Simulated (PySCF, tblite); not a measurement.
# Thiirane (C2H4S): isotopologues and vibrational averages

How do isotopes change the rotational constants and shieldings of Thiirane (C2H4S) (`C1CS1`)?

Computed with tblite 0.8.0 (tight binding) and PySCF 2.14.0 (DFT, with response routines of our own); each step states its level. Atoms count from 0 throughout.

## 1. The starting structure

7 atoms, charge 0, multiplicity 1; geometry from: force field or distance geometry start.

Bonds of the start (Å): C0–C1 1.45, C0–H3 1.09, C0–H4 1.10, C0–S2 1.81, C1–H5 1.14, C1–H6 1.11, C1–S2 1.76.

## 2. GFN2-xTB relaxation, lowest of a short conformer search

The job: settings as JSON, then the geometry in Å.

```
{"job": {"xc": "GFN2-xTB", "basis": "xTB", "kind": "relax"}, "charge": 0, "multiplicity": 1}
C     -0.711500    -0.104400     0.012600
C      0.734200    -0.036500    -0.039600
S     -0.002800     1.545600    -0.223800
H     -1.304300    -0.193600     0.927700
H     -1.305400    -0.502900    -0.829300
H      1.314700    -0.187400     0.930800
H      1.288400    -0.501200    -0.886700
```

The run is started by

```sh
$ OMP_NUM_THREADS=1 python ens_run.py task.json out
```

The driver reads the study from task.json and runs its stages one after another.

Standard output:

```text
step      E/eV     max force
  0    -259.30407    2.989
  1    -259.41299    0.852
  2    -259.43183    0.489
  3    -259.44696    0.366
  4    -259.45212    0.293
  5    -259.45623    0.152
  6    -259.45771    0.127
  7    -259.45870    0.101
  8    -259.45908    0.063
  9    -259.45933    0.052
 10    -259.45947    0.036
 11    -259.45954    0.020
 12    -259.45956    0.014
 13    -259.45958    0.017
 14    -259.45960    0.015
 15    -259.45961    0.012
 16    -259.45962    0.007
 17    -259.45962    0.007
 18    -259.45963    0.005
 19    -259.45963    0.006
 20    -259.45963    0.004
```

Relaxing gained 0.156 eV and moved the atoms by 0.05 Å on average (rms).

## 3. Tight optimisation and Hessian

The job: settings as JSON, then the geometry in Å.

```
{"job": {"xc": "PBE0", "basis": "pcSseg-1", "grid": 2, "temperatures": [200, 300], "kind": "geom"}, "charge": 0, "multiplicity": 1}
C     -0.737501    -0.081997     0.006118
C      0.742549    -0.073094    -0.011959
S     -0.010057     1.542680    -0.256103
H     -1.245026    -0.208704     0.952657
H     -1.265226    -0.490192    -0.845065
H      1.274555    -0.193807     0.921796
H      1.254040    -0.475269    -0.875754
```

Standard output:

```text
step   0  E = -12966.7576849 eV  max force = 0.49096
step   1  E = -12966.7672749 eV  max force = 0.02596
step   2  E = -12966.7673161 eV  max force = 0.00267
step   3  E = -12966.7673164 eV  max force = 0.00013
step   4  E = -12966.7673164 eV  max force = 0.00013
harmonic wavenumbers (cm-1): 673.4 710.7 840.8 904.6 967.4 1052.7 1075.7 1167.4 1189.6 1460.4 1494.7 3132.5 3133.3 3216.7 3229.1
```

It took 2.9 min on 1 thread of Arm Neoverse N1, shared host; peak memory 0.44 GiB.

## 4. Displacements along the modes, parent

The job: settings as JSON, then the geometry in Å.

```
{"job": {"xc": "PBE0", "basis": "pcSseg-1", "grid": 2, "temperatures": [200, 300], "kind": "vib", "mass_numbers": [12, 12, 32, 1, 1, 1, 1]}, "charge": 0, "multiplicity": 1}
C     -0.736191    -0.075752     0.005155
C      0.741166    -0.067019    -0.012904
S     -0.010306     1.563650    -0.259591
H     -1.240836    -0.216182     0.959834
H     -1.261330    -0.499290    -0.849620
H      1.270613    -0.201342     0.929137
H      1.250219    -0.484447    -0.880322
```

Standard output:

```text
mode    cm-1    km/mol   phi_rrr   E(+)/cm-1  E(-)/cm-1
  1    673.37    26.14     119.9     125.64     116.99
  2    710.67     1.33      -0.2     127.99     128.00
  3    840.78     0.87       1.5     152.90     152.76
  4    904.64     0.00      -0.0     163.85     163.88
  5    967.45     5.09       0.0     175.07     174.83
  6   1052.70     2.12      23.1     191.03     189.43
  7   1075.69    32.13      -0.0     194.50     194.52
  8   1167.36     1.89     257.9     219.76     201.22
  9   1189.60     0.00       0.1     214.42     214.46
 10   1460.39     1.96       0.1     263.06     263.06
 11   1494.73     2.61     -77.2     266.45     272.07
 12   3132.46     6.05      62.0     567.29     562.85
 13   3133.34     7.94    -946.7     531.24     599.34
 14   3216.74     0.00      -0.6     580.44     580.51
 15   3229.12     2.28       0.1     582.70     582.70
```

Wall time 2.9 min (1 thread of Arm Neoverse N1, shared host); peak memory 0.44 GiB.

## 5. Displacements along the modes, 13C at atom 0

The job: settings as JSON, then the geometry in Å.

```
{"job": {"xc": "PBE0", "basis": "pcSseg-1", "grid": 2, "temperatures": [200, 300], "kind": "vib", "mass_numbers": [13, 12, 32, 1, 1, 1, 1]}, "charge": 0, "multiplicity": 1}
C     -0.736191    -0.075752     0.005155
C      0.741166    -0.067019    -0.012904
S     -0.010306     1.563650    -0.259591
H     -1.240836    -0.216182     0.959834
H     -1.261330    -0.499290    -0.849620
H      1.270613    -0.201342     0.929137
H      1.250219    -0.484447    -0.880322
```

Standard output:

```text
mode    cm-1    km/mol   phi_rrr   E(+)/cm-1  E(-)/cm-1
  1    665.29    24.73     126.6     124.44     115.31
  2    700.75     2.06     -82.7     123.24     129.21
  3    840.50     0.90       1.5     152.85     152.71
  4    903.36     0.00       0.0     163.63     163.65
  5    965.70     5.10       0.0     174.76     174.52
  6   1049.78     2.53      27.0     190.61     188.74
  7   1071.09    32.05       9.8     194.02     193.33
  8   1151.60     1.55    -248.4     198.71     216.57
  9   1183.92     0.00       0.1     213.40     213.45
 10   1457.96     1.91     -21.9     261.83     263.42
 11   1489.73     2.77      74.5     271.08     265.66
 12   3127.13     7.00    1334.2     613.40     517.50
 13   3132.91     7.06    1337.6     614.57     518.41
 14   3206.94     0.36      -1.3     579.44     579.55
 15   3225.38     1.90       1.1     582.86     582.80
```

It took 2.9 min on 1 thread of Arm Neoverse N1, shared host; peak memory 0.44 GiB.

## 6. Displacements along the modes, 34S at atom 2

The job: settings as JSON, then the geometry in Å.

```
{"job": {"xc": "PBE0", "basis": "pcSseg-1", "grid": 2, "temperatures": [200, 300], "kind": "vib", "mass_numbers": [12, 12, 34, 1, 1, 1, 1]}, "charge": 0, "multiplicity": 1}
C     -0.736191    -0.075752     0.005155
C      0.741166    -0.067019    -0.012904
S     -0.010306     1.563650    -0.259591
H     -1.240836    -0.216182     0.959834
H     -1.261330    -0.499290    -0.849620
H      1.270613    -0.201342     0.929137
H      1.250219    -0.484447    -0.880322
```

Standard output:

```text
mode    cm-1    km/mol   phi_rrr   E(+)/cm-1  E(-)/cm-1
  1    664.71    25.43    -119.0     115.46     124.05
  2    707.75     1.38       0.2     127.47     127.47
  3    840.77     0.86      -1.4     152.76     152.90
  4    904.64     0.00       0.0     163.88     163.85
  5    966.42     5.14       0.0     174.89     174.65
  6   1052.70     2.13      23.2     191.03     189.43
  7   1075.47    32.12      -0.0     194.46     194.48
  8   1166.25     2.04     259.2     219.61     200.98
  9   1189.60     0.00      -0.1     214.46     214.42
 10   1460.37     1.96      -0.1     263.05     263.06
 11   1494.71     2.59     -77.2     266.45     272.06
 12   3132.46     6.05      62.1     567.30     562.85
 13   3133.34     7.94    -946.7     531.24     599.34
 14   3216.74     0.00      -0.6     580.44     580.51
 15   3229.12     2.28       0.1     582.70     582.70
```

Run time: 2.8 min. Hardware: 1 thread of Arm Neoverse N1, shared host; peak memory 0.44 GiB.

## 7. Displacements along the modes, 34S at atom 2, 2H at atom 3

The job: settings as JSON, then the geometry in Å.

```
{"job": {"xc": "PBE0", "basis": "pcSseg-1", "grid": 2, "temperatures": [200, 300], "kind": "vib", "mass_numbers": [12, 12, 34, 2, 1, 1, 1]}, "charge": 0, "multiplicity": 1}
C     -0.736191    -0.075752     0.005155
C      0.741166    -0.067019    -0.012904
S     -0.010306     1.563650    -0.259591
H     -1.240836    -0.216182     0.959834
H     -1.261330    -0.499290    -0.849620
H      1.270613    -0.201342     0.929137
H      1.250219    -0.484447    -0.880322
```

Standard output:

```text
mode    cm-1    km/mol   phi_rrr   E(+)/cm-1  E(-)/cm-1
  1    652.87    20.89     111.7     121.64     113.60
  2    689.05     5.56    -129.5     119.50     128.86
  3    728.99     0.96      49.3     133.92     130.32
  4    764.19     1.40     -19.2     137.66     139.10
  5    935.48     3.20      -4.1     169.75     170.21
  6    987.12     5.59      21.7     179.65     178.23
  7   1065.43    21.77     -56.8     191.11     195.20
  8   1124.18     1.05      55.4     204.75     200.71
  9   1163.54     2.89     182.6     216.20     203.09
 10   1343.08     1.90      60.1     244.63     240.27
 11   1480.01     2.27     101.2     270.43     263.09
 12   2336.22     2.27   -1225.5     379.47     467.49
 13   3132.92     7.01    1338.8     614.62     518.37
 14   3180.65     3.64   -1936.6     508.48     647.48
 15   3223.43     1.35       4.8     583.25     582.93
```

Wall time 2.8 min (1 thread of Arm Neoverse N1, shared host); peak memory 0.44 GiB.

## 8. Displacements along the modes, 2H at atom 3

The job: settings as JSON, then the geometry in Å.

```
{"job": {"xc": "PBE0", "basis": "pcSseg-1", "grid": 2, "temperatures": [200, 300], "kind": "vib", "mass_numbers": [12, 12, 32, 2, 1, 1, 1]}, "charge": 0, "multiplicity": 1}
C     -0.736191    -0.075752     0.005155
C      0.741166    -0.067019    -0.012904
S     -0.010306     1.563650    -0.259591
H     -1.240836    -0.216182     0.959834
H     -1.261330    -0.499290    -0.849620
H      1.270613    -0.201342     0.929137
H      1.250219    -0.484447    -0.880322
```

Standard output:

```text
mode    cm-1    km/mol   phi_rrr   E(+)/cm-1  E(-)/cm-1
  1    660.45    20.28     114.4     123.11     114.88
  2    692.62     6.61    -147.0     119.53     130.15
  3    729.47     1.18      48.7     133.97     130.42
  4    764.74     1.41      21.9     139.28     137.65
  5    935.95     3.18      -4.4     169.81     170.29
  6    987.42     5.53     -21.4     178.29     179.68
  7   1065.59    21.78     -56.4     191.15     195.21
  8   1124.61     0.99     -53.2     200.86     204.75
  9   1164.15     2.81     183.9     216.36     203.16
 10   1343.16     1.90      60.3     244.65     240.27
 11   1480.03     2.28    -101.2     263.09     270.44
 12   2336.23     2.27    1225.5     467.49     379.47
 13   3132.92     7.01    1338.8     614.62     518.37
 14   3180.65     3.64   -1936.6     508.48     647.48
 15   3223.43     1.35       4.8     583.25     582.93
```

Wall time 2.9 min (1 thread of Arm Neoverse N1, shared host); peak memory 0.44 GiB.

## 9. Displacements along the modes, 2H at atom 3, 2H at atom 4, 2H at atom 5, 2H at atom 6

The job: settings as JSON, then the geometry in Å.

```
{"job": {"xc": "PBE0", "basis": "pcSseg-1", "grid": 2, "temperatures": [200, 300], "kind": "vib", "mass_numbers": [12, 12, 32, 2, 2, 2, 2]}, "charge": 0, "multiplicity": 1}
C     -0.736191    -0.075752     0.005155
C      0.741166    -0.067019    -0.012904
S     -0.010306     1.563650    -0.259591
H     -1.240836    -0.216182     0.959834
H     -1.261330    -0.499290    -0.849620
H      1.270613    -0.201342     0.929137
H      1.250219    -0.484447    -0.880322
```

Standard output:

```text
mode    cm-1    km/mol   phi_rrr   E(+)/cm-1  E(-)/cm-1
  1    598.53     0.27      -0.9     108.44     108.54
  2    649.01    23.89     -81.1     113.94     119.82
  3    652.54     0.00      -0.1     117.94     117.96
  4    667.83     3.19       0.3     120.21     120.21
  5    724.18     1.88      -0.1     130.77     130.60
  6    793.24     0.88       7.1     143.47     143.01
  7    854.31    12.82       0.0     154.17     154.16
  8    933.44     0.00       0.1     168.11     168.13
  9    968.04     3.87     -31.2     173.22     175.42
 10   1074.73     1.82       0.1     193.58     193.57
 11   1244.71     0.03     222.5     232.37     216.35
 12   2265.44     2.60      -1.2     408.36     408.44
 13   2284.39     3.87    -561.7     391.62     432.03
 14   2402.07     0.00      -0.2     433.13     433.16
 15   2405.35     1.44      -0.0     433.75     433.76
```

Run time: 2.8 min. Hardware: 1 thread of Arm Neoverse N1, shared host; peak memory 0.44 GiB.

(Part 1 of 2 ends here.)
